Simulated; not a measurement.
Computed with an electronic-structure code on PBE0-D4/def2-TZVP structures; ΔE is electronic, products minus reactants. CCSD(T)/CBS adds triple-zeta CCSD(T) − MP2 to the extrapolated MP2 energy (def2 sets, frozen cores). This one scheme is used for every species, atoms too. DFT in def2-TZVPP. B3LYP here is the variant with VWN-RPA as its local correlation; programs differ in this. HSE06 is defined as in plane-wave codes. Open shells (•) are unrestricted, without spin–orbit coupling. Spin–orbit coupling would lower the free atoms: a little for C, O. One conformer a species, not always the lowest.

`CCCC(C)O` → 5 C• + 12 H• + O•  (atomization)

```
             level  ΔE (kJ/mol)  difference from CCSD(T)/CBS
       LDA (SPW92)       8073.3                        971.2
            PBE-D4       7224.2                        122.1
         revPBE-D4       7069.2                        -32.9
           BLYP-D4       7061.3                        -40.8
         r2SCAN-D4       7108.6                          6.5
            B97M-V       7101.0                         -1.1
           PBE0-D4       7133.9                         31.8
          B3LYP-D4       7096.7                         -5.4
        r2SCAN0-D4       7039.0                        -63.1
          BHLYP-D4       6928.3                       -173.8
      CAM-B3LYP-D4       7132.2                         30.1
           ωB97X-V       7104.6                          2.5
           ωB97M-V       7115.5                         13.4
            B2PLYP       7028.6                        -73.5
          PBE-QIDH       7081.8                        -20.3
            revPBE       6956.3                       -145.8
              BLYP       6989.3                       -112.8
            r2SCAN       7099.8                         -2.3
              PBE0       7106.7                          4.6
             B3LYP       7045.7                        -56.4
           r2SCANh       7070.7                        -31.4
           r2SCAN0       7029.1                        -73.0
             HSE06       7113.3                         11.2
             BHLYP       6893.8                       -208.3
         CAM-B3LYP       7105.2                          3.1
           LC-ωPBE       7090.0                        -12.1
       HF/def2-SVP       5391.9                      -1710.2
      MP2/def2-SVP       6860.8                       -241.3
     CCSD/def2-SVP       6765.8                       -336.3
  CCSD(T)/def2-SVP       6822.6                       -279.5
     HF/def2-TZVPP       5309.1                      -1793.0
    MP2/def2-TZVPP       7021.1                        -81.0
SCS-MP2/def2-TZVPP       7000.8                       -101.3
   CCSD/def2-TZVPP       6864.8                       -237.3
CCSD(T)/def2-TZVPP       6949.0                       -153.1
     HF/def2-QZVPP       5314.8                      -1787.3
SCS-MP2/def2-QZVPP       7102.0                         -0.1
      HF/CBS(def2)       5315.8                      -1786.3
     MP2/CBS(def2)       7174.2                         72.1
    CCSD/CBS(def2)       7017.9                        -84.2
       CCSD(T)/CBS       7102.1                            0
```

Largest T1 diagnostic among the species: 0.009.

From r2SCAN to r2SCAN0 (25 % exact exchange), in def2-TZVPP and without D4, ΔE moves by −70.7 kJ/mol: exact exchange takes away binding that semilocal exchange gives to molecules. The D4 term adds +51.0 kJ/mol with B3LYP and +27.2 kJ/mol with PBE0; it sums over pairs of atoms, weighted by their polarisabilities, and B3LYP, whose exchange is more repulsive, gets the larger term.

For atomizations the MP2-based limit and the directly extrapolated one differ by several kJ/mol either way, and by 10 to 25 for some Ge, Se and Sn compounds, so smaller differences from it don't rank the levels.

Wall times of runs on species here (18 atoms): BHLYP-D4/def2-TZVPP single point, 1.9 s; BLYP-D4/def2-TZVPP single point, 2.6 s; LC-wPBE/def2-TZVPP single point, 3.5 s; B3LYP-D4/def2-TZVPP single point, 4.3 s; wB97X-V/def2-TZVPP single point, 4.9 s; PBE0-D4/def2-TZVP relaxation, 11 s. They ran on one NVIDIA H100 GPU, with 2 threads of AMD EPYC 7R13. The hosts and some GPUs were shared, and the program was a development build.
